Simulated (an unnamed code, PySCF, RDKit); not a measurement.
Pair of molecules: HCl (SMILES Cl) (first 2 atoms) with H2S (SMILES S); geometry from B3LYP-D3(BJ)/def2-TZVP, rigid monomers moved along the line of their centres of mass till H2···S3 is 2.75 Å.
(charge 0, multiplicity 1):
```xyz
5

Cl     0.55359     0.18616    -0.62661
H      0.47257     0.34889     0.66054
S      0.25258     0.44740     3.39570
H     -0.87858    -0.27690     3.37287
H      1.02260    -0.64402     3.53905
```

Counterpoise-corrected where a basis set is named; no monomer relaxation. Rows marked so take none. RDKit's UFF carries no charges.

Rows in 6-31G* carry no dispersion term and start afresh at each structure (6-31G* with six Cartesian d functions). MP2/6-31G* freezes PySCF's default core.

Run with the unnamed code; PySCF for 6-31G* rows, the dispersion terms; RDKit for the force fields. Each number belongs to the level named beside it.

Problem. One of these levels gives -3.45 kcal/mol for the interaction energy. Which?
(A) B3LYP-D4/def2-TZVPPD
(B) MP2/6-31G* (no counterpoise)
(C) HF/6-31G*
(D) UFF

Solution. A, B3LYP-D4/def2-TZVPPD. The others give 0.27 (UFF), -1.79 (HF/6-31G*), -3.07 (MP2/6-31G* (no counterpoise))
